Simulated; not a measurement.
A run for the program: R-wB97X-V/def2-TZVPPD on H2O (SMILES O) with ghost functions, monomers drawn apart or pushed together. Files ending in .json are basis or fitting sets from the Basis Set Exchange.

Input:
```yaml
crystal:
  periodic: [false, false, false]
  atoms:
    - {symbol: O, position_ang: [0.26080224, -0.08704100, 0.28512645]}
    - {symbol: H, position_ang: [0.83101260, -0.70921163, -0.17930911]}
    - {symbol: H, position_ang: [-0.61837091, -0.21400304, -0.08751087]}
basis:
  gaussian:
    orbitals: def2-TZVPPD.json
    ghost_atoms:
      - {symbol: C, position_ang: [0.90984488, 0.76385861, 6.08480681]}
      - {symbol: S, position_ang: [0.31702466, -0.86268058, 5.51264263]}
      - {symbol: H, position_ang: [0.22104007, 1.55603003, 5.79863093]}
      - {symbol: H, position_ang: [0.95694315, 0.71370931, 7.17129550]}
      - {symbol: H, position_ang: [1.90448172, 0.97761681, 5.69893129]}
      - {symbol: H, position_ang: [0.33329855, -0.58337420, 4.19552530]}
hamiltonian:
  xc: {name: wB97X-V}
scf: {lower_state_search: off}
```

It printed:

```
WARN dft: RAYON_NUM_THREADS=1 ignored (pool sized by the plan → 1); use --threads N
Functional definition: wB97X-V
these checks for a lower state are left out or cut short: stability, starts, cluster_reference, orbital_swaps, neighbouring_geometries, increment
integrals: 0.15 GiB planned
981 factors; their error is unknown
integrals: 0.19 GiB planned
309 factors; integrals over basis functions are off by at most 4.0e-5 eV
mean field: 1.12 GiB planned
mean field evaluation 1: about -2076.8915 eV, gradient 4.4e1 eV
mean field evaluation 2: about -2076.3835 eV, gradient 4.9e1 eV
mean field evaluation 4: about -2079.9564 eV, gradient 2.8e-1 eV
mean field evaluation 8: about -2079.9592 eV, gradient 2.2e-2 eV
mean field -2079.95920046 eV, -76.4370907700 hartree, gradient 8.7e-6 eV, S^2 0.000000; 0 other end points of the search recorded, 0 dependent functions left out
reference -2079.95919859 eV, -76.4370907011 hartree; 5, 5 occupied and 225, 225 virtual orbitals, 981 factors
Total energy: -2079.95919859 eV, -76.4370907011 hartree
Checks for a lower state left out: stability, starts, cluster_reference, orbital_swaps, neighbouring_geometries, increment
```

Self-consistency was reached.

Cost: roughly 4 core-seconds.
